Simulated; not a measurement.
Reaction: C2H3ClF2 (2-chloro-1,1-difluoroethane, SMILES FC(F)CCl) → CHF2 (SMILES F[CH]F, doublet) + CH2Cl (SMILES Cl[CH2], doublet) (the C-C bond breaks)
Each species at its own B3LYP-D3(BJ)/def2-TZVP minimum, one conformer.

Wanted: bond dissociation energy (enthalpy at 298 K, B3LYP-D3(BJ) rigid-rotor harmonic-oscillator terms), in kJ/mol. Radicals and triplets start from unrestricted determinants; spin-orbit coupling is neglected. CBS(X,Y): correlation extrapolated as X^-3, Hartree-Fock from the larger set. A bracket is a step between two methods taken in the basis named. Functionals run without relativity, which enters their misses. Double hybrids freeze cores in their MP2 part. 'core' is core correlation in cc-pwCVTZ (1s frozen past Ne), 'X2C' scalar relativity in cc-pVTZ-DK, both at CCSD(T).

CCSD(T)/CBS(cc-pV(T+d)Z,cc-pV(Q+d)Z) + [CCSDT(Q) - CCSD(T)]/cc-pV(D+d)Z + core + X2C gives 386.6 kJ/mol.

Q: How far off this value is PBE/def2-TZVPD, in which direction, and which of these levels come nearer: r2SCAN/def2-TZVPD, wB97M-V/def2-TZVPD, B2PLYP/def2-TZVPD, CCSD(T)/CBS(cc-pV(T+d)Z,cc-pV(Q+d)Z) + core + X2C?

A: PBE gives 354.0 kJ/mol, 32.6 kJ/mol below it. Differences of the others: r2SCAN/def2-TZVPD -43.5; wB97M-V/def2-TZVPD -3.8; B2PLYP/def2-TZVPD -25.5; CCSD(T)/CBS(cc-pV(T+d)Z,cc-pV(Q+d)Z) + core + X2C 0.8 kJ/mol. Nearer than PBE: wB97M-V/def2-TZVPD, B2PLYP/def2-TZVPD, CCSD(T)/CBS(cc-pV(T+d)Z,cc-pV(Q+d)Z) + core + X2C.
